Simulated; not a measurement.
## Nudged elastic band run: H$_{2}$O$_{2}$Si

Input file:

```yaml
crystal:
  periodic: [false, false, false]
  atoms:
    - { symbol: O, position_ang: [-1.459333, -0.104267, -0.280029] }
    - { symbol: Si, position_ang: [-0.218016, -0.807373, 0.579773] }
    - { symbol: O, position_ang: [1.040051, 0.190251, 0.067128] }
    - { symbol: H, position_ang: [-1.226305, 0.654139, -0.839156] }
    - { symbol: H, position_ang: [1.913602, -0.00635, 0.430885] }
basis:
  gaussian: { orbitals: def2-SVP }
hamiltonian:
  xc: b3lyp
neb:
  order_check: false
  images: 5
  f_tol: 0.05
  max_iterations: 60
  final_atoms:
    - { symbol: O, position_ang: [-1.12495425, -0.27353606, -0.064678] }
    - { symbol: Si, position_ang: [0.48925264, -0.04996894, 0.13247309] }
    - { symbol: O, position_ang: [1.36798602, 1.01448707, -0.52684718] }
    - { symbol: H, position_ang: [-1.57830066, 0.33684358, -0.66379231] }
    - { symbol: H, position_ang: [0.89601525, -1.10142565, 1.0814454] }
  initial_path:
    images:
      - { positions_ang: [[-1.459333, -0.104267, -0.280029], [-0.218016, -0.807373, 0.579773], [1.040051, 0.190251, 0.067128], [-1.226305, 0.654139, -0.839156], [1.913602, -0.00635, 0.430885]] }
      - { positions_ang: [[-1.43464851, -0.14522986, -0.24579245], [-0.12284326, -0.70629444, 0.52330169], [1.04497486, 0.33079757, -0.04584921], [-1.29299378, 0.62918964, -0.83149302], [1.8555097, -0.18206292, 0.558434]] }
      - { positions_ang: [[-1.40996403, -0.18619272, -0.21155591], [-0.02767051, -0.60521587, 0.46683037], [1.04989872, 0.47134414, -0.15882643], [-1.35968257, 0.60424028, -0.82383004], [1.79741739, -0.35777584, 0.685983]] }
      - { positions_ang: [[-1.38527954, -0.22715557, -0.17731936], [0.06750223, -0.50413731, 0.41035906], [1.05482257, 0.61189072, -0.27180364], [-1.42637135, 0.57929092, -0.81616705], [1.73932509, -0.53348876, 0.813532]] }
      - { positions_ang: [[-1.29850445, -0.24261573, -0.13977224], [0.2080857, -0.35274785, 0.3177304], [1.15921039, 0.7460895, -0.35681815], [-1.47701445, 0.49847514, -0.76537547], [1.45822181, -0.72280105, 0.90283647]] }
      - { positions_ang: [[-1.21172935, -0.2580759, -0.10222512], [0.34866917, -0.2013584, 0.22510174], [1.26359821, 0.88028829, -0.44183267], [-1.52765756, 0.41765936, -0.71458389], [1.17711853, -0.91211335, 0.99214093]] }
      - { positions_ang: [[-1.12495425, -0.27353606, -0.064678], [0.48925264, -0.04996894, 0.13247309], [1.36798602, 1.01448707, -0.52684718], [-1.57830066, 0.33684358, -0.66379231], [0.89601525, -1.10142565, 1.0814454]] }
```

Run as:

```bash
$ dft run input.yaml --threads 1 --pin off --max-ram 2048MiB --backend cpu --events-out ev --progress --plain --runs-dir out
```

Output, in part (warnings, iteration lines, the closing report on the highest movable image, with atoms numbered from 0):

```
NEB end point (image 0): max|allowed force component| = 1.195e-2 eV/Å (the criterion of neb.relax_end_points is 1.000e-2)
NEB end point (image 6): max|allowed force component| = 1.988e-2 eV/Å (the criterion of neb.relax_end_points is 1.000e-2)
NEB iter   1: max|band force component| = 4.040e0 eV/Å  barrier→ = 3.4156 eV  barrier← = 2.9412 eV  Δτ_max = 0.1737 Å  (171 SCF iters)
NEB iter   2: max|band force component| = 2.512e0 eV/Å  barrier→ = 2.9996 eV  barrier← = 2.5252 eV  Δτ_max = 0.0883 Å  (144 SCF iters)
NEB iter   3: max|band force component| = 1.611e0 eV/Å  barrier→ = 2.9238 eV  barrier← = 2.4494 eV  Δτ_max = 0.1131 Å  (125 SCF iters)
NEB iter   4: max|band force component| = 8.469e-1 eV/Å  barrier→ = 2.8390 eV  barrier← = 2.3646 eV  Δτ_max = 0.0619 Å  (132 SCF iters)
NEB iter   5: max|band force component| = 5.642e-1 eV/Å  barrier→ = 2.8141 eV  barrier← = 2.3397 eV  CI = image 3  Δτ_max = 0.0378 Å  (121 SCF iters)
NEB iter   6: max|band force component| = 1.973e-1 eV/Å  barrier→ = 2.8317 eV  barrier← = 2.3573 eV  CI = image 3  Δτ_max = 0.0204 Å  (123 SCF iters)
NEB iter   7: max|band force component| = 1.723e-1 eV/Å  barrier→ = 2.8289 eV  barrier← = 2.3545 eV  CI = image 3  Δτ_max = 0.0329 Å  (124 SCF iters)
NEB iter   8: max|band force component| = 1.128e-1 eV/Å  barrier→ = 2.8267 eV  barrier← = 2.3523 eV  CI = image 3  Δτ_max = 0.0223 Å  (122 SCF iters)
NEB iter   9: max|band force component| = 9.909e-2 eV/Å  barrier→ = 2.8261 eV  barrier← = 2.3517 eV  CI = image 3  Δτ_max = 0.0021 Å  (126 SCF iters)
NEB iter  10: max|band force component| = 2.756e-2 eV/Å  barrier→ = 2.8261 eV  barrier← = 2.3517 eV  CI = image 3  Δτ_max = 0.0000 Å  (225 SCF iters)
Total energy: -11997.59220726 eV, -440.9033813569 hartree
Atom 0 at    -1.404231    -0.231790    -0.164917 Å, force    -0.006994     0.017658    -0.016281 eV/Å
Atom 1 at     0.172012    -0.341493     0.295248 Å, force     0.001352     0.001779    -0.000935 eV/Å
Atom 2 at     1.340447     0.606307    -0.194506 Å, force    -0.004274    -0.000026    -0.001149 eV/Å
Atom 3 at    -1.651359     0.470500    -0.790452 Å, force     0.009439    -0.017933     0.016985 eV/Å
Atom 4 at     1.593130    -0.577124     0.813228 Å, force     0.000477    -0.001478     0.001380 eV/Å
Dipole moment:    -0.345811    -0.079102    -0.018196 e Å
```

It converged. Neighbouring images differ by up to 1.7 eV, so the band resolves the path poorly. A vibrational analysis at the climbing image gives one clearly imaginary mode, 1381i cm⁻¹: a first-order saddle point. The orbitals stay closed-shell, which can raise the energy where a bond breaks towards radicals; this wasn't checked here.

Final band (atoms are numbered from 1 in the order of the input):

```json
{"image": "0", "path coordinate (Å)": "0.00", "energy (eV)": "0.00", "O3–H5 (Å)": "0.97", "Si2–H5 (Å)": "2.28"}
{"image": "1", "path coordinate (Å)": "0.48", "energy (eV)": "0.16", "O3–H5 (Å)": "0.97", "Si2–H5 (Å)": "2.09"}
{"image": "2", "path coordinate (Å)": "0.95", "energy (eV)": "1.17", "O3–H5 (Å)": "1.07", "Si2–H5 (Å)": "1.71"}
{"image": "3", "path coordinate (Å)": "1.43", "energy (eV)": "2.83", "O3–H5 (Å)": "1.57", "Si2–H5 (Å)": "1.53"}
{"image": "4", "path coordinate (Å)": "1.84", "energy (eV)": "1.99", "O3–H5 (Å)": "2.01", "Si2–H5 (Å)": "1.48"}
{"image": "5", "path coordinate (Å)": "2.25", "energy (eV)": "0.88", "O3–H5 (Å)": "2.40", "Si2–H5 (Å)": "1.47"}
{"image": "6", "path coordinate (Å)": "2.67", "energy (eV)": "0.47", "O3–H5 (Å)": "2.70", "Si2–H5 (Å)": "1.47"}
```

The run took 51 s on 1 thread of Arm Neoverse V2, with other jobs on the host, peak memory 0.1 GiB.
